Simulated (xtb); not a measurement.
**A workflow on C2H5FO2 (SMILES COC(O)F)**

Aim: an optimisation with harmonic vibrations (singlet C2H5FO2, GFN1-xTB), then an optimisation with harmonic vibrations (singlet [C2H4FO2]−, GFN1-xTB), then an optimisation with harmonic vibrations (singlet [C2H4FO2]−, GFN1-xTB) of C2H5FO2 and its partners. 

The calculation is run with xtb 6.7.1 later snapshot.

## (1) Starting point

The species is C2H5FO2 (10 atoms), meant as a singlet with charge 0. SMILES: `COC(O)F`. The coordinates come from a GFN2-xTB relaxation. This is one conformer, not always the lowest. The run starts from this shape.

Bond lengths: C1–O2 1.414 Å, O2–C3 1.376 Å, C3–O4 1.358 Å, C3–F5 1.370 Å, C1–H6 1.094 Å, C1–H7 1.095 Å, C1–H8 1.087 Å, C3–H9 1.104 Å, O4–H10 0.968 Å. Some angles: C1–O2–C3 114.2°, O2–C3–O4 114.3°, O2–C3–F5 105.3°, O4–C3–F5 109.6°, O2–C1–H6 111.1°, O2–C1–H7 110.7°, O2–C1–H8 105.8°, O2–C3–H9 112.8°, O4–C3–H9 107.4°, F5–C3–H9 107.2°.

## (2) An optimisation with harmonic vibrations at GFN1-xTB (ALPB water) (run 1)

xcontrol

```
$chrg 0
$spin 0
$end
```

coord

```
$coord
     -1.989390280439     -0.792777903803     -1.508889618730  c
      0.486245429127      0.207832079186     -1.414762360462  o
      1.623822761630      0.017366583085      0.915572307381  c
      0.963873707127      1.866066753545      2.567911036231  o
      4.167337433592      0.138894870160      0.444614762602  f
     -3.236647317214      0.180260975028     -0.177974406417  h
     -1.977749567511     -2.816674583277     -1.081055624115  h
     -2.642026094839     -0.487983977162     -3.432158382068  h
      1.256951331795     -1.812644196002      1.848454506064  h
      1.347601493993      3.499678296501      1.838287779513  h
$end
```

Run with:

```sh
$ xtb coord --gfn1 -I xcontrol --alpb water --ohess -P 1 > xtb.out 2> xtb.err
```

The log of the run:

```text
* xtb version 6.7.1
[...]
      * Solvation model:               ALPB
        Solvent                        water
[...]
        Solvent mass                       1.8000E+01 g/mol
[...]
          :  # basis functions                  30          :
[...]
          :  # electrons                        32          :
[...]
          :  Hamiltonian                  GFN1-xTB          :
[...]
          :  net charge                          0          :
          :  unpaired electrons                  0          :
[...]
         ::                     SUMMARY                     ::
         :::::::::::::::::::::::::::::::::::::::::::::::::::::
         :: total energy             -21.489917364445 Eh    ::
         :: w/o Gsasa/hb/shift       -21.486224373324 Eh    ::
         :: gradient norm              0.000802308852 Eh/a0 ::
         :: HOMO-LUMO gap              9.169394426249 eV    ::
         ::.................................................::
         :: SCC energy               -21.604771794414 Eh    ::
         :: -> electrostatic           0.112510493850 Eh    ::
         :: -> Gsolv                  -0.012689094586 Eh    ::
         ::    -> Gelec               -0.008996103465 Eh    ::
         ::    -> Gsasa                0.000118201285 Eh    ::
         ::    -> Ghb                 -0.008056799077 Eh    ::
         ::    -> Gshift               0.004245606671 Eh    ::
         :: repulsion energy           0.117137732731 Eh    ::
         :: dispersion energy         -0.002283302763 Eh    ::
         :: halogen bond corr.         0.000000000000 Eh    ::
[...]
          | TOTAL ENERGY              -21.489917361294 Eh   |
          | TOTAL ENTHALPY            -21.408206348728 Eh   |
          | TOTAL FREE ENERGY         -21.444642392712 Eh   |
          | GRADIENT NORM               0.000802312484 Eh/α |
[...]
```

Standard error:

```text
normal termination of xtb
```

It also wrote vibspectrum:

```text
$vibrational spectrum
#  mode     symmetry     wave number   IR intensity    selection rules
#                         cm**(-1)      (km*mol⁻¹)        IR
     1                      -0.00         0.00000          -
     2                      -0.00         0.00000          -
     3                      -0.00         0.00000          -
     4                      -0.00         0.00000          -
     5                      -0.00         0.00000          -
     6                       0.00         0.00000          -
     7        a             41.56         6.68546         YES
     8        a            142.75         0.10535         YES
     9        a            270.43         3.85504         YES
    10        a            332.70       263.39770         YES
    11        a            454.91        49.97644         YES
    12        a            545.32        96.98310         YES
    13        a            594.81        92.42982         YES
    14        a            971.56        85.66063         YES
    15        a            989.59       229.65241         YES
    16        a           1099.34       495.44048         YES
    17        a           1148.29       185.89701         YES
    18        a           1163.25        20.15978         YES
    19        a           1174.30        14.39749         YES
    20        a           1213.52        86.81704         YES
    21        a           1293.90        33.73540         YES
    22        a           1358.54        72.74437         YES
    23        a           1415.07        11.16436         YES
    24        a           1448.90        13.45746         YES
    25        a           1468.28        10.90500         YES
    26        a           2928.89        40.61692         YES
    27        a           2995.76        30.60731         YES
    28        a           3028.47        23.33061         YES
    29        a           3094.88         9.21726         YES
    30        a           3637.85       100.07267         YES
$end
```

Wall time 0.26 s (1 thread of Arm Neoverse V2, shared host).

## (3) [C2H4FO2]−: an optimisation with harmonic vibrations at GFN1-xTB (ALPB water) (run 2)

coord: that of step 2 with these lines changed.

```diff
@@ -7,3 +7,2 @@
      -3.236647317214      0.180260975028     -0.177974406417  h
-     -1.977749567511     -2.816674583277     -1.081055624115  h
      -2.642026094839     -0.487983977162     -3.432158382068  h
```

Run with:

```sh
$ xtb coord -c -1 --ohess --alpb water --gfn 1 | tee coord.out
```

The log of the run:

```text
* xtb version 6.7.1
[...]
      * Solvation model:               ALPB
        Solvent                        water
[...]
        Solvent mass                       1.8000E+01 g/mol
[...]
          :  # basis functions                  28          :
[...]
          :  # electrons                        32          :
[...]
          :  Hamiltonian                  GFN1-xTB          :
[...]
          :  net charge                         -1          :
          :  unpaired electrons                  0          :
[...]
         ::                     SUMMARY                     ::
         :::::::::::::::::::::::::::::::::::::::::::::::::::::
         :: total energy             -21.172494704006 Eh    ::
         :: w/o Gsasa/hb/shift       -21.168535249887 Eh    ::
         :: gradient norm              0.000639191568 Eh/a0 ::
         :: HOMO-LUMO gap              5.023876642453 eV    ::
         ::.................................................::
         :: SCC energy               -21.264269373254 Eh    ::
         :: -> electrostatic           0.245613284524 Eh    ::
         :: -> Gsolv                  -0.093904604171 Eh    ::
         ::    -> Gelec               -0.089945150052 Eh    ::
         ::    -> Gsasa               -0.000373254354 Eh    ::
         ::    -> Ghb                 -0.007831806436 Eh    ::
         ::    -> Gshift               0.004245606671 Eh    ::
         :: repulsion energy           0.093757582974 Eh    ::
         :: dispersion energy         -0.001982913726 Eh    ::
         :: halogen bond corr.         0.000000000000 Eh    ::
[...]
          | TOTAL ENERGY              -21.172494706532 Eh   |
          | TOTAL ENTHALPY            -21.105729723480 Eh   |
          | TOTAL FREE ENERGY         -21.141880723718 Eh   |
          | GRADIENT NORM               0.000639186151 Eh/α |
[...]
```

Standard error:

```text
normal termination of xtb
```

Wall time 0.24 s (1 thread of Arm Neoverse V2, shared host).

## (4) [C2H4FO2]−: an optimisation with harmonic vibrations at GFN1-xTB (ALPB water) (run 3)

coord: that of step 3 with these lines changed.

```diff
@@ -7,4 +7,4 @@
      -3.236647317214      0.180260975028     -0.177974406417  h
+     -1.977749567511     -2.816674583277     -1.081055624115  h
      -2.642026094839     -0.487983977162     -3.432158382068  h
-      1.256951331795     -1.812644196002      1.848454506064  h
       1.347601493993      3.499678296501      1.838287779513  h
```

Run with:

```sh
$ xtb coord --chrg -1 --gfn 1 --alpb water --ohess | tee run.log
```

The log of the run:

```text
* xtb version 6.7.1
[...]
      * Solvation model:               ALPB
        Solvent                        water
[...]
        Solvent mass                       1.8000E+01 g/mol
[...]
          :  # basis functions                  28          :
[...]
          :  # electrons                        32          :
[...]
          :  Hamiltonian                  GFN1-xTB          :
[...]
          :  net charge                         -1          :
          :  unpaired electrons                  0          :
[...]
         ::                     SUMMARY                     ::
         :::::::::::::::::::::::::::::::::::::::::::::::::::::
         :: total energy             -21.193156598547 Eh    ::
         :: w/o Gsasa/hb/shift       -21.190550878304 Eh    ::
         :: gradient norm              0.000883987642 Eh/a0 ::
         :: HOMO-LUMO gap              4.813129139999 eV    ::
         ::.................................................::
         :: SCC energy               -21.279839656091 Eh    ::
         :: -> electrostatic           0.264394165713 Eh    ::
         :: -> Gsolv                  -0.102452062367 Eh    ::
         ::    -> Gelec               -0.099846342125 Eh    ::
         ::    -> Gsasa               -0.000294108794 Eh    ::
         ::    -> Ghb                 -0.006557218119 Eh    ::
         ::    -> Gshift               0.004245606671 Eh    ::
         :: repulsion energy           0.088658340704 Eh    ::
         :: dispersion energy         -0.001975283160 Eh    ::
         :: halogen bond corr.         0.000000000000 Eh    ::
[...]
          | TOTAL ENERGY              -21.193156596344 Eh   |
          | TOTAL ENTHALPY            -21.125904309510 Eh   |
          | TOTAL FREE ENERGY         -21.162864052921 Eh   |
          | GRADIENT NORM               0.000883991841 Eh/α |
[...]
```

Standard error:

```text
normal termination of xtb
```

Run time: 0.32 s. Hardware: 1 thread of Arm Neoverse V2, shared host.

## (5) Outcome

| quantity | value |
| --- | --- |
| run 1, GFN1-xTB: total energy at the end | -21.48992 Eh |
| run 1, GFN1-xTB: dipole moment | 3.05 D |
| run 1, GFN1-xTB: HOMO energy | -13.02 eV |
| run 1, GFN1-xTB: LUMO energy | -3.85 eV |
| run 1, GFN1-xTB: HOMO–LUMO gap | 9.17 eV |
| run 1, GFN1-xTB: dispersion energy | -5.99 kJ/mol |
| run 1, GFN1-xTB: solvent term in the energy | -33.3 kJ/mol |
| run 1, GFN1-xTB: lowest harmonic wavenumber | 42 cm⁻¹ |
| run 1, GFN1-xTB: highest harmonic wavenumber | 3638 cm⁻¹ |
| run 1, GFN1-xTB: zero-point energy | 196.3 kJ/mol |
| [C2H4FO2]−, run 2: total energy at the end | -21.17249 Eh |
| [C2H4FO2]−, run 2: HOMO energy | -7.03 eV |
| [C2H4FO2]−, run 2: LUMO energy | -2.01 eV |
| [C2H4FO2]−, run 2: HOMO–LUMO gap | 5.02 eV |
| [C2H4FO2]−, run 2: dispersion energy | -5.21 kJ/mol |
| [C2H4FO2]−, run 2: solvent term in the energy | -246.5 kJ/mol |
| [C2H4FO2]−, run 2: lowest harmonic wavenumber | 80 cm⁻¹ |
| [C2H4FO2]−, run 2: highest harmonic wavenumber | 3670 cm⁻¹ |
| [C2H4FO2]−, run 2: zero-point energy | 157.2 kJ/mol |
| [C2H4FO2]−, run 3: total energy at the end | -21.19316 Eh |
| [C2H4FO2]−, run 3: HOMO energy | -7.50 eV |
| [C2H4FO2]−, run 3: LUMO energy | -2.69 eV |
| [C2H4FO2]−, run 3: HOMO–LUMO gap | 4.81 eV |
| [C2H4FO2]−, run 3: dispersion energy | -5.19 kJ/mol |
| [C2H4FO2]−, run 3: solvent term in the energy | -269.0 kJ/mol |
| [C2H4FO2]−, run 3: lowest harmonic wavenumber | 55 cm⁻¹ |

All 24 modes (run 1, GFN1-xTB) are real, so the shape is a minimum at this level. Mulliken charges (run 1, GFN1-xTB) run from -0.58 on O4 to +0.62 on C3. All 21 modes ([C2H4FO2]−, run 2) are real, so the shape is a minimum at this level. Mulliken charges ([C2H4FO2]−, run 2) run from -0.61 on O4 to +0.62 on C3. All 21 modes ([C2H4FO2]−, run 3) are real, so the shape is a minimum at this level.
